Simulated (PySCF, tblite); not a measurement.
# SO3: fragmentation of the cation, part 2 of 3

tblite 0.8.0 and PySCF 2.14.0. Atoms count from 0. The steps go on from the part before.

## (15) Single point (SO3): PBE0-D3(BJ)/def2-SVP

Geometry: PBE0-D3(BJ)/def2-SVP.

The job: settings as JSON, then the geometry in Å.

```
{"job": {"kind": "sp", "xc": "PBE0", "basis": "def2-SVP", "d3": "d3bj", "grid": 2}, "charge": 0, "multiplicity": 1}
O     -0.713664    -1.246596    -0.010042
S      0.005970     0.002644    -0.011390
O     -0.715234     1.250851     0.006538
O      1.447370     0.003688    -0.030500
```

Standard output:

```text
coarse grid: 4888 points
cycle   1  E = -622.7348528110  dE =  1.381e+00  |g| = 1.184e+00  |ddm| = 2.837e+00
cycle   2  E = -622.2521996041  dE =  4.827e-01  |g| = 2.007e+00  |ddm| = 2.449e+00
cycle   3  E = -623.0085632349  dE = -7.564e-01  |g| = 3.072e-02  |ddm| = 1.577e+00
cycle   4  E = -623.0087195124  dE = -1.563e-04  |g| = 1.471e-02  |ddm| = 4.162e-02
cycle   5  E = -623.0087675456  dE = -4.803e-05  |g| = 1.604e-03  |ddm| = 1.612e-02
cycle   6  E = -623.0087680297  dE = -4.841e-07  |g| = 1.378e-04  |ddm| = 1.323e-03
final grid: 45376 points
cycle   7  E = -623.0916192321  dE = -1.232e-05  |g| = 5.309e-03  |ddm| = 1.755e-02
cycle   8  E = -623.0916177332  dE =  1.499e-06  |g| = 6.096e-03  |ddm| = 7.793e-03
cycle   9  E = -623.0916239780  dE = -6.245e-06  |g| = 1.382e-03  |ddm| = 4.812e-03
cycle  10  E = -623.0916243546  dE = -3.766e-07  |g| = 2.842e-04  |ddm| = 1.316e-03
cycle  11  E = -623.0916243682  dE = -1.359e-08  |g| = 1.140e-04  |ddm| = 2.885e-04
cycle  12  E = -623.0916243708  dE = -2.601e-09  |g| = 3.572e-06  |ddm| = 8.353e-05
converged SCF energy = -623.0916243708
```

Wall time 1.1 s (1 thread of Arm Neoverse N1, shared host).

## (16) Single point (SO3+ (doublet)): PBE0-D3(BJ)/def2-SVP

Geometry: PBE0-D3(BJ)/def2-SVP, that of another charge or spin state.

The job: settings as JSON, then the geometry in Å.

```
{"job": {"kind": "sp", "xc": "PBE0", "basis": "def2-SVP", "d3": "d3bj", "grid": 2}, "charge": 1, "multiplicity": 2}
O     -0.713664    -1.246596    -0.010042
S      0.005970     0.002644    -0.011390
O     -0.715234     1.250851     0.006538
O      1.447370     0.003688    -0.030500
```

Standard output:

```text
final grid: 45376 points
cycle   1  E = -622.5936417368  dE = -3.994e-03  |g| = 2.946e-01  |ddm| = 4.079e-01
cycle   2  E = -622.5556268114  dE =  3.801e-02  |g| = 4.330e-01  |ddm| = 4.983e-01
cycle   3  E = -622.6245716465  dE = -6.894e-02  |g| = 4.064e-02  |ddm| = 3.369e-01
cycle   4  E = -622.6252964241  dE = -7.248e-04  |g| = 5.194e-03  |ddm| = 4.236e-02
cycle   5  E = -622.6252518724  dE =  4.455e-05  |g| = 1.239e-02  |ddm| = 1.185e-02
cycle   6  E = -622.6253175042  dE = -6.563e-05  |g| = 7.190e-04  |ddm| = 8.744e-03
cycle   7  E = -622.6253181805  dE = -6.763e-07  |g| = 1.501e-04  |ddm| = 1.560e-03
cycle   8  E = -622.6253182167  dE = -3.621e-08  |g| = 6.210e-05  |ddm| = 3.493e-04
cycle   9  E = -622.6253182115  dE =  5.149e-09  |g| = 1.492e-04  |ddm| = 1.628e-04
cycle  10  E = -622.6253182210  dE = -9.517e-09  |g| = 6.734e-06  |ddm| = 1.057e-04
converged SCF energy = -622.6253182210
```

Run time: 2.3 s. Hardware: 1 thread of Arm Neoverse N1, shared host.

## (17) Single point (SO3): PBE0-D3(BJ)/def2-SVP

Geometry: PBE0-D3(BJ)/def2-SVP, that of another charge or spin state.

The job: settings as JSON, then the geometry in Å.

```
{"job": {"kind": "sp", "xc": "PBE0", "basis": "def2-SVP", "d3": "d3bj", "grid": 2}, "charge": 0, "multiplicity": 1}
O     -0.446111    -1.355033    -0.285655
S     -0.061366    -0.015229    -0.004251
O     -0.791283     1.061769     0.572719
O      1.344976     0.328034    -0.374430
```

Standard output:

```text
coarse grid: 4888 points
cycle   1  E = -622.7170482236  dE =  1.379e+00  |g| = 1.194e+00  |ddm| = 2.838e+00
cycle   2  E = -622.1533294655  dE =  5.637e-01  |g| = 2.100e+00  |ddm| = 2.585e+00
cycle   3  E = -622.9842856011  dE = -8.310e-01  |g| = 2.668e-01  |ddm| = 1.747e+00
cycle   4  E = -622.9945345599  dE = -1.025e-02  |g| = 1.484e-01  |ddm| = 3.134e-01
cycle   5  E = -622.9988880840  dE = -4.354e-03  |g| = 9.328e-03  |ddm| = 1.088e-01
cycle   6  E = -622.9989075697  dE = -1.949e-05  |g| = 1.760e-03  |ddm| = 1.045e-02
cycle   7  E = -622.9989081755  dE = -6.059e-07  |g| = 4.485e-04  |ddm| = 1.690e-03
final grid: 45376 points
cycle   8  E = -623.0815650123  dE = -1.229e-05  |g| = 5.322e-03  |ddm| = 1.794e-02
cycle   9  E = -623.0815626232  dE =  2.389e-06  |g| = 6.463e-03  |ddm| = 8.023e-03
cycle  10  E = -623.0815695696  dE = -6.946e-06  |g| = 1.771e-03  |ddm| = 5.245e-03
cycle  11  E = -623.0815701524  dE = -5.828e-07  |g| = 5.397e-04  |ddm| = 1.598e-03
cycle  12  E = -623.0815702098  dE = -5.745e-08  |g| = 6.427e-05  |ddm| = 4.467e-04
cycle  13  E = -623.0815702106  dE = -8.017e-10  |g| = 1.163e-05  |ddm| = 4.934e-05
converged SCF energy = -623.0815702106
```

Run time: 1.2 s. Hardware: 1 thread of Arm Neoverse N1, shared host.

## (18) Single point (SO3+ (doublet), [O][S+](=O)=O): PBE0-D3(BJ)/def2-SVP

Geometry: PBE0-D3(BJ)/def2-SVP.

The job: settings as JSON, then the geometry in Å.

```
{"job": {"kind": "sp", "xc": "PBE0", "basis": "def2-SVP", "d3": "d3bj", "grid": 2}, "charge": 1, "multiplicity": 2}
O     -0.446111    -1.355033    -0.285655
S     -0.061366    -0.015229    -0.004251
O     -0.791283     1.061769     0.572719
O      1.344976     0.328034    -0.374430
```

Standard output:

```text
final grid: 45376 points
cycle   1  E = -622.3927937767  dE =  1.775e-01  |g| = 7.384e-01  |ddm| = 7.220e-01
cycle   2  E = -619.9596504697  dE =  2.433e+00  |g| = 2.224e+00  |ddm| = 2.235e+00
cycle   3  E = -622.6155254672  dE = -2.656e+00  |g| = 1.277e-01  |ddm| = 1.917e+00
cycle   4  E = -622.6136299478  dE =  1.896e-03  |g| = 1.693e-01  |ddm| = 2.105e-01
cycle   5  E = -622.6224075500  dE = -8.778e-03  |g| = 7.922e-02  |ddm| = 1.241e-01
cycle   6  E = -622.6239176157  dE = -1.510e-03  |g| = 5.829e-02  |ddm| = 5.829e-02
cycle   7  E = -622.6247902551  dE = -8.726e-04  |g| = 4.299e-02  |ddm| = 3.206e-02
cycle   8  E = -622.6258565066  dE = -1.066e-03  |g| = 1.051e-02  |ddm| = 5.659e-02
cycle   9  E = -622.6259691923  dE = -1.127e-04  |g| = 1.006e-03  |ddm| = 2.854e-02
cycle  10  E = -622.6259714331  dE = -2.241e-06  |g| = 1.595e-03  |ddm| = 3.826e-03
cycle  11  E = -622.6259732930  dE = -1.860e-06  |g| = 8.198e-05  |ddm| = 3.840e-03
cycle  12  E = -622.6259733053  dE = -1.221e-08  |g| = 4.154e-05  |ddm| = 2.184e-04
cycle  13  E = -622.6259733087  dE = -3.476e-09  |g| = 1.239e-05  |ddm| = 1.624e-04
converged SCF energy = -622.6259733087
```

Run time: 2.9 s. Hardware: 1 thread of Arm Neoverse N1, shared host.

## (19) Fragmentation of the cation: PBE0-D3(BJ)/def2-SVP

This step combines the energies above: geometries from PBE0-D3(BJ)/def2-SVP, zero-point and thermal terms from PBE0-D3(BJ)/def2-SVP.

The job: settings as JSON, then the geometry in Å.

```
{"job": {"kind": "ms", "cap": 8, "geom": {"xc": "PBE0", "basis": "def2-SVP", "d3": "d3bj", "grid": 1}, "hess": 1, "level": {"xc": "PBE0", "basis": "def2-SVP", "d3": "d3bj"}}, "charge": 0, "multiplicity": 1}
O     -0.713664    -1.246596    -0.010042
S      0.005970     0.002644    -0.011390
O     -0.715234     1.250851     0.006538
O      1.447370     0.003688    -0.030500
```

Standard output:

```text
fragmentation thresholds of the radical cation, PBE0-D3(BJ)/def2-SVP // PBE0-D3(BJ)/def2-SVP
```

Run time: 7.7 s. Hardware: 1 thread of Arm Neoverse N1, shared host.

Key values:

```csv
quantity,value
vertical ionisation,12.69 eV
adiabatic ionisation,12.60 eV
```

No fragmentation channel was computed in this job.

## (20) Single point (SO3): PBE0-D3(BJ)/aug-cc-pVTZ

Geometry: PBE0-D3(BJ)/def2-SVP.

The job: settings as JSON, then the geometry in Å.

```
{"job": {"kind": "sp", "xc": "PBE0", "basis": "aug-cc-pVTZ", "d3": "d3bj", "grid": 2}, "charge": 0, "multiplicity": 1}
O     -0.713664    -1.246596    -0.010042
S      0.005970     0.002644    -0.011390
O     -0.715234     1.250851     0.006538
O      1.447370     0.003688    -0.030500
```

Standard output:

```text
coarse grid: 4888 points
cycle   1  E = -623.3115815008  dE =  1.345e+00  |g| = 1.153e+00  |ddm| = 3.547e+00
cycle   2  E = -622.8087126179  dE =  5.029e-01  |g| = 2.081e+00  |ddm| = 2.774e+00
cycle   3  E = -623.5503646622  dE = -7.417e-01  |g| = 3.357e-02  |ddm| = 1.755e+00
cycle   4  E = -623.5504999080  dE = -1.352e-04  |g| = 1.770e-02  |ddm| = 7.082e-02
cycle   5  E = -623.5505628984  dE = -6.299e-05  |g| = 2.063e-03  |ddm| = 1.948e-02
cycle   6  E = -623.5505635050  dE = -6.065e-07  |g| = 9.521e-04  |ddm| = 2.706e-03
final grid: 45376 points
cycle   7  E = -623.5446570870  dE = -1.647e-05  |g| = 6.534e-03  |ddm| = 3.450e-02
cycle   8  E = -623.5446511829  dE =  5.904e-06  |g| = 8.565e-03  |ddm| = 1.522e-02
cycle   9  E = -623.5446619664  dE = -1.078e-05  |g| = 2.707e-03  |ddm| = 9.907e-03
cycle  10  E = -623.5446632363  dE = -1.270e-06  |g| = 6.822e-04  |ddm| = 2.877e-03
cycle  11  E = -623.5446633156  dE = -7.930e-08  |g| = 1.097e-04  |ddm| = 6.843e-04
cycle  12  E = -623.5446633179  dE = -2.314e-09  |g| = 1.247e-05  |ddm| = 1.071e-04
converged SCF energy = -623.5446633179
```

Wall time 5.5 s (1 thread of Arm Neoverse N1, shared host); peak memory 0.59 GiB.

## (21) Single point (SO₃+ (doublet)): PBE0-D3(BJ)/aug-cc-pVTZ

Geometry: PBE0-D3(BJ)/def2-SVP, that of another charge or spin state.

The job: settings as JSON, then the geometry in Å.

```
{"job": {"kind": "sp", "xc": "PBE0", "basis": "aug-cc-pVTZ", "d3": "d3bj", "grid": 2}, "charge": 1, "multiplicity": 2}
O     -0.713664    -1.246596    -0.010042
S      0.005970     0.002644    -0.011390
O     -0.715234     1.250851     0.006538
O      1.447370     0.003688    -0.030500
```

Standard output:

```text
final grid: 45376 points
cycle   1  E = -623.0389342327  dE = -7.403e-03  |g| = 3.405e-01  |ddm| = 6.882e-01
cycle   2  E = -622.9940296992  dE =  4.490e-02  |g| = 4.935e-01  |ddm| = 8.190e-01
cycle   3  E = -623.0730891424  dE = -7.906e-02  |g| = 5.995e-02  |ddm| = 4.980e-01
cycle   4  E = -623.0745045994  dE = -1.415e-03  |g| = 5.306e-03  |ddm| = 5.763e-02
cycle   5  E = -623.0744594435  dE =  4.516e-05  |g| = 1.303e-02  |ddm| = 1.781e-02
cycle   6  E = -623.0745271267  dE = -6.768e-05  |g| = 1.316e-03  |ddm| = 1.310e-02
cycle   7  E = -623.0745286591  dE = -1.532e-06  |g| = 2.432e-04  |ddm| = 3.524e-03
cycle   8  E = -623.0745287255  dE = -6.635e-08  |g| = 7.479e-05  |ddm| = 6.916e-04
cycle   9  E = -623.0745287219  dE =  3.534e-09  |g| = 1.725e-04  |ddm| = 3.179e-04
cycle  10  E = -623.0745287340  dE = -1.207e-08  |g| = 1.903e-05  |ddm| = 1.823e-04
cycle  11  E = -623.0745287342  dE = -2.165e-10  |g| = 3.521e-06  |ddm| = 3.689e-05
converged SCF energy = -623.0745287342
```

It took 12 s on 1 thread of Arm Neoverse N1, shared host; peak memory 0.58 GiB.

## (22) Single point (SO₃): PBE0-D3(BJ)/aug-cc-pVTZ

Geometry: PBE0-D3(BJ)/def2-SVP, that of another charge or spin state.

The job: settings as JSON, then the geometry in Å.

```
{"job": {"kind": "sp", "xc": "PBE0", "basis": "aug-cc-pVTZ", "d3": "d3bj", "grid": 2}, "charge": 0, "multiplicity": 1}
O     -0.446111    -1.355033    -0.285655
S     -0.061366    -0.015229    -0.004251
O     -0.791283     1.061769     0.572719
O      1.344976     0.328034    -0.374430
```

Standard output:

```text
coarse grid: 4888 points
cycle   1  E = -623.2938270343  dE =  1.342e+00  |g| = 1.163e+00  |ddm| = 3.555e+00
cycle   2  E = -622.7151596899  dE =  5.787e-01  |g| = 2.170e+00  |ddm| = 2.861e+00
cycle   3  E = -623.5299957038  dE = -8.148e-01  |g| = 2.305e-01  |ddm| = 1.870e+00
cycle   4  E = -623.5356435511  dE = -5.648e-03  |g| = 1.558e-01  |ddm| = 3.596e-01
cycle   5  E = -623.5400764898  dE = -4.433e-03  |g| = 1.059e-02  |ddm| = 1.446e-01
cycle   6  E = -623.5400997086  dE = -2.322e-05  |g| = 2.094e-03  |ddm| = 1.225e-02
cycle   7  E = -623.5401004852  dE = -7.766e-07  |g| = 5.980e-04  |ddm| = 2.431e-03
final grid: 45376 points
cycle   8  E = -623.5344775964  dE = -1.740e-05  |g| = 6.496e-03  |ddm| = 3.578e-02
cycle   9  E = -623.5344734289  dE =  4.167e-06  |g| = 7.976e-03  |ddm| = 1.479e-02
cycle  10  E = -623.5344826354  dE = -9.206e-06  |g| = 2.332e-03  |ddm| = 9.096e-03
cycle  11  E = -623.5344835625  dE = -9.272e-07  |g| = 6.351e-04  |ddm| = 2.427e-03
cycle  12  E = -623.5344836313  dE = -6.882e-08  |g| = 1.291e-04  |ddm| = 6.707e-04
cycle  13  E = -623.5344836345  dE = -3.173e-09  |g| = 1.581e-05  |ddm| = 1.261e-04
converged SCF energy = -623.5344836345
```

It took 5.6 s on 1 thread of Arm Neoverse N1, shared host; peak memory 0.57 GiB.

## (23) Single point (SO3+ (doublet), [O][S+](=O)=O): PBE0-D3(BJ)/aug-cc-pVTZ

Geometry: PBE0-D3(BJ)/def2-SVP.

The job: settings as JSON, then the geometry in Å.

```
{"job": {"kind": "sp", "xc": "PBE0", "basis": "aug-cc-pVTZ", "d3": "d3bj", "grid": 2}, "charge": 1, "multiplicity": 2}
O     -0.446111    -1.355033    -0.285655
S     -0.061366    -0.015229    -0.004251
O     -0.791283     1.061769     0.572719
O      1.344976     0.328034    -0.374430
```

Standard output:

```text
final grid: 45376 points
cycle   1  E = -622.8307886690  dE =  1.812e-01  |g| = 7.987e-01  |ddm| = 1.131e+00
cycle   2  E = -620.3438004122  dE =  2.487e+00  |g| = 2.290e+00  |ddm| = 2.923e+00
cycle   3  E = -623.0579946223  dE = -2.714e+00  |g| = 1.810e-01  |ddm| = 2.366e+00
cycle   4  E = -623.0599574750  dE = -1.963e-03  |g| = 1.976e-01  |ddm| = 3.899e-01
cycle   5  E = -623.0706873471  dE = -1.073e-02  |g| = 9.295e-02  |ddm| = 2.068e-01
cycle   6  E = -623.0726463295  dE = -1.959e-03  |g| = 6.899e-02  |ddm| = 9.904e-02
cycle   7  E = -623.0738123885  dE = -1.166e-03  |g| = 4.946e-02  |ddm| = 4.927e-02
cycle   8  E = -623.0750627400  dE = -1.250e-03  |g| = 1.877e-02  |ddm| = 7.035e-02
cycle   9  E = -623.0753786523  dE = -3.159e-04  |g| = 1.527e-03  |ddm| = 6.693e-02
cycle  10  E = -623.0753828542  dE = -4.202e-06  |g| = 2.352e-03  |ddm| = 7.175e-03
cycle  11  E = -623.0753871519  dE = -4.298e-06  |g| = 1.418e-04  |ddm| = 8.524e-03
cycle  12  E = -623.0753871776  dE = -2.569e-08  |g| = 7.988e-05  |ddm| = 5.133e-04
cycle  13  E = -623.0753871863  dE = -8.681e-09  |g| = 2.550e-05  |ddm| = 3.482e-04
converged SCF energy = -623.0753871863
```

Run time: 14 s. Hardware: 1 thread of Arm Neoverse N1, shared host; peak memory 0.58 GiB.

## (24) Fragmentation of the cation: PBE0-D3(BJ)/aug-cc-pVTZ

This step combines the energies above: geometries from PBE0-D3(BJ)/def2-SVP, zero-point and thermal terms from PBE0-D3(BJ)/def2-SVP.

The job: settings as JSON, then the geometry in Å.

```
{"job": {"kind": "ms", "cap": 8, "geom": {"xc": "PBE0", "basis": "def2-SVP", "d3": "d3bj", "grid": 1}, "hess": 1, "level": {"xc": "PBE0", "basis": "aug-cc-pVTZ", "d3": "d3bj"}}, "charge": 0, "multiplicity": 1}
O     -0.713664    -1.246596    -0.010042
S      0.005970     0.002644    -0.011390
O     -0.715234     1.250851     0.006538
O      1.447370     0.003688    -0.030500
```

Standard output:

```text
fragmentation thresholds of the radical cation, PBE0-D3(BJ)/aug-cc-pVTZ // PBE0-D3(BJ)/def2-SVP
```

It took 37 s on 1 thread of Arm Neoverse N1, shared host; peak memory 0.58 GiB.

Key values:

```csv
quantity,value
vertical ionisation,12.79 eV
adiabatic ionisation,12.70 eV
```

No fragmentation channel was computed in this job.

## (25) Single point (SO3): PBE0-D3(BJ)/aug-pcseg-1

Geometry: PBE0-D3(BJ)/def2-SVP.

The job: settings as JSON, then the geometry in Å.

```
{"job": {"kind": "sp", "xc": "PBE0", "basis": "aug-pcseg-1", "d3": "d3bj", "grid": 2}, "charge": 0, "multiplicity": 1}
O     -0.713664    -1.246596    -0.010042
S      0.005970     0.002644    -0.011390
O     -0.715234     1.250851     0.006538
O      1.447370     0.003688    -0.030500
```

Standard output:

```text
coarse grid: 4888 points
cycle   1  E = -623.0836406886  dE =  1.345e+00  |g| = 1.043e+00  |ddm| = 3.240e+00
cycle   2  E = -622.6756927226  dE =  4.079e-01  |g| = 1.821e+00  |ddm| = 2.549e+00
cycle   3  E = -623.2969573771  dE = -6.213e-01  |g| = 1.348e-02  |ddm| = 1.660e+00
cycle   4  E = -623.2970018744  dE = -4.450e-05  |g| = 4.853e-03  |ddm| = 2.697e-02
cycle   5  E = -623.2970055227  dE = -3.648e-06  |g| = 1.683e-03  |ddm| = 4.520e-03
final grid: 45376 points
cycle   6  E = -623.3544438213  dE = -3.634e-06  |g| = 7.413e-03  |ddm| = 1.819e-02
cycle   7  E = -623.3544219531  dE =  2.187e-05  |g| = 1.306e-02  |ddm| = 1.433e-02
cycle   8  E = -623.3544527855  dE = -3.083e-05  |g| = 2.324e-03  |ddm| = 1.066e-02
cycle   9  E = -623.3544537745  dE = -9.890e-07  |g| = 6.205e-04  |ddm| = 2.052e-03
cycle  10  E = -623.3544538516  dE = -7.705e-08  |g| = 4.449e-05  |ddm| = 6.500e-04
cycle  11  E = -623.3544538520  dE = -4.302e-10  |g| = 4.345e-06  |ddm| = 4.014e-05
converged SCF energy = -623.3544538520
```

It took 2 s on 1 thread of Arm Neoverse N1, shared host; peak memory 0.53 GiB.

## (26) Single point (SO3+ (doublet)): PBE0-D3(BJ)/aug-pcseg-1

Geometry: PBE0-D3(BJ)/def2-SVP, that of another charge or spin state.

The job: settings as JSON, then the geometry in Å.

```
{"job": {"kind": "sp", "xc": "PBE0", "basis": "aug-pcseg-1", "d3": "d3bj", "grid": 2}, "charge": 1, "multiplicity": 2}
O     -0.713664    -1.246596    -0.010042
S      0.005970     0.002644    -0.011390
O     -0.715234     1.250851     0.006538
O      1.447370     0.003688    -0.030500
```

Standard output:

```text
final grid: 45376 points
cycle   1  E = -622.8496650600  dE = -5.886e-03  |g| = 3.193e-01  |ddm| = 4.341e-01
cycle   2  E = -622.8039753525  dE =  4.569e-02  |g| = 4.730e-01  |ddm| = 5.433e-01
cycle   3  E = -622.8849581581  dE = -8.098e-02  |g| = 4.652e-02  |ddm| = 4.007e-01
cycle   4  E = -622.8859308004  dE = -9.726e-04  |g| = 5.214e-03  |ddm| = 5.935e-02
cycle   5  E = -622.8858848026  dE =  4.600e-05  |g| = 1.271e-02  |ddm| = 1.302e-02
cycle   6  E = -622.8859525636  dE = -6.776e-05  |g| = 8.700e-04  |ddm| = 9.637e-03
cycle   7  E = -622.8859535190  dE = -9.555e-07  |g| = 1.604e-04  |ddm| = 2.056e-03
cycle   8  E = -622.8859535598  dE = -4.073e-08  |g| = 6.176e-05  |ddm| = 4.505e-04
cycle   9  E = -622.8859535556  dE =  4.178e-09  |g| = 1.474e-04  |ddm| = 1.962e-04
cycle  10  E = -622.8859535647  dE = -9.104e-09  |g| = 8.920e-06  |ddm| = 1.141e-04
converged SCF energy = -622.8859535647
```

It took 4.1 s on 1 thread of Arm Neoverse N1, shared host; peak memory 0.53 GiB.

## (27) Single point (SO₃): PBE0-D3(BJ)/aug-pcseg-1

Geometry: PBE0-D3(BJ)/def2-SVP, that of another charge or spin state.

The job: settings as JSON, then the geometry in Å.

```
{"job": {"kind": "sp", "xc": "PBE0", "basis": "aug-pcseg-1", "d3": "d3bj", "grid": 2}, "charge": 0, "multiplicity": 1}
O     -0.446111    -1.355033    -0.285655
S     -0.061366    -0.015229    -0.004251
O     -0.791283     1.061769     0.572719
O      1.344976     0.328034    -0.374430
```

Standard output:

```text
coarse grid: 4888 points
cycle   1  E = -623.0673526712  dE =  1.341e+00  |g| = 1.053e+00  |ddm| = 3.235e+00
cycle   2  E = -622.5929897344  dE =  4.744e-01  |g| = 1.907e+00  |ddm| = 2.672e+00
cycle   3  E = -623.2776113681  dE = -6.846e-01  |g| = 2.225e-01  |ddm| = 1.800e+00
cycle   4  E = -623.2851318476  dE = -7.520e-03  |g| = 1.117e-01  |ddm| = 2.600e-01
cycle   5  E = -623.2875577408  dE = -2.426e-03  |g| = 4.475e-03  |ddm| = 8.039e-02
cycle   6  E = -623.2875619700  dE = -4.229e-06  |g| = 8.265e-04  |ddm| = 4.441e-03
final grid: 45376 points
cycle   7  E = -623.3448544885  dE = -6.869e-06  |g| = 6.078e-03  |ddm| = 1.829e-02
cycle   8  E = -623.3448464077  dE =  8.081e-06  |g| = 9.024e-03  |ddm| = 1.024e-02
cycle   9  E = -623.3448606585  dE = -1.425e-05  |g| = 1.526e-03  |ddm| = 7.364e-03
cycle  10  E = -623.3448610713  dE = -4.128e-07  |g| = 6.460e-04  |ddm| = 1.745e-03
cycle  11  E = -623.3448611525  dE = -8.123e-08  |g| = 6.231e-05  |ddm| = 5.664e-04
cycle  12  E = -623.3448611533  dE = -7.796e-10  |g| = 9.469e-06  |ddm| = 5.214e-05
converged SCF energy = -623.3448611533
```

Wall time 2 s (1 thread of Arm Neoverse N1, shared host); peak memory 0.52 GiB.

## (28) Single point (SO3+ (doublet), [O][S+](=O)=O): PBE0-D3(BJ)/aug-pcseg-1

Geometry: PBE0-D3(BJ)/def2-SVP.

The job: settings as JSON, then the geometry in Å.

```
{"job": {"kind": "sp", "xc": "PBE0", "basis": "aug-pcseg-1", "d3": "d3bj", "grid": 2}, "charge": 1, "multiplicity": 2}
O     -0.446111    -1.355033    -0.285655
S     -0.061366    -0.015229    -0.004251
O     -0.791283     1.061769     0.572719
O      1.344976     0.328034    -0.374430
```

Standard output:

```text
final grid: 45376 points
cycle   1  E = -622.6520749462  dE =  1.732e-01  |g| = 7.496e-01  |ddm| = 7.743e-01
cycle   2  E = -620.3141120446  dE =  2.338e+00  |g| = 2.197e+00  |ddm| = 2.465e+00
cycle   3  E = -622.8725086864  dE = -2.558e+00  |g| = 1.583e-01  |ddm| = 2.160e+00
cycle   4  E = -622.8717905957  dE =  7.181e-04  |g| = 1.909e-01  |ddm| = 2.487e-01
cycle   5  E = -622.8833943564  dE = -1.160e-02  |g| = 7.660e-02  |ddm| = 1.545e-01
cycle   6  E = -622.8846527675  dE = -1.258e-03  |g| = 6.085e-02  |ddm| = 6.821e-02
cycle   7  E = -622.8856131532  dE = -9.604e-04  |g| = 4.342e-02  |ddm| = 3.715e-02
cycle   8  E = -622.8866651200  dE = -1.052e-03  |g| = 1.366e-02  |ddm| = 6.144e-02
cycle   9  E = -622.8868343258  dE = -1.692e-04  |g| = 1.091e-03  |ddm| = 3.982e-02
cycle  10  E = -622.8868357985  dE = -1.473e-06  |g| = 1.802e-03  |ddm| = 3.248e-03
cycle  11  E = -622.8868382541  dE = -2.456e-06  |g| = 1.049e-04  |ddm| = 4.944e-03
cycle  12  E = -622.8868382699  dE = -1.587e-08  |g| = 5.815e-05  |ddm| = 3.742e-04
cycle  13  E = -622.8868382756  dE = -5.605e-09  |g| = 1.605e-05  |ddm| = 2.353e-04
converged SCF energy = -622.8868382756
```

Wall time 5.7 s (1 thread of Arm Neoverse N1, shared host).

## (29) Fragmentation of the cation: PBE0-D3(BJ)/aug-pcseg-1

This step combines the energies above: geometries from PBE0-D3(BJ)/def2-SVP, zero-point and thermal terms from PBE0-D3(BJ)/def2-SVP.

The job: settings as JSON, then the geometry in Å.

```
{"job": {"kind": "ms", "cap": 8, "geom": {"xc": "PBE0", "basis": "def2-SVP", "d3": "d3bj", "grid": 1}, "hess": 1, "level": {"xc": "PBE0", "basis": "aug-pcseg-1", "d3": "d3bj"}}, "charge": 0, "multiplicity": 1}
O     -0.713664    -1.246596    -0.010042
S      0.005970     0.002644    -0.011390
O     -0.715234     1.250851     0.006538
O      1.447370     0.003688    -0.030500
```

Standard output:

```text
fragmentation thresholds of the radical cation, PBE0-D3(BJ)/aug-pcseg-1 // PBE0-D3(BJ)/def2-SVP
```

It took 14 s on 1 thread of Arm Neoverse N1, shared host.

Key values:

```
            quantity     value
 vertical ionisation  12.75 eV
adiabatic ionisation  12.66 eV
```

No fragmentation channel was computed in this job.

(Part 2 of 3 ends here.)
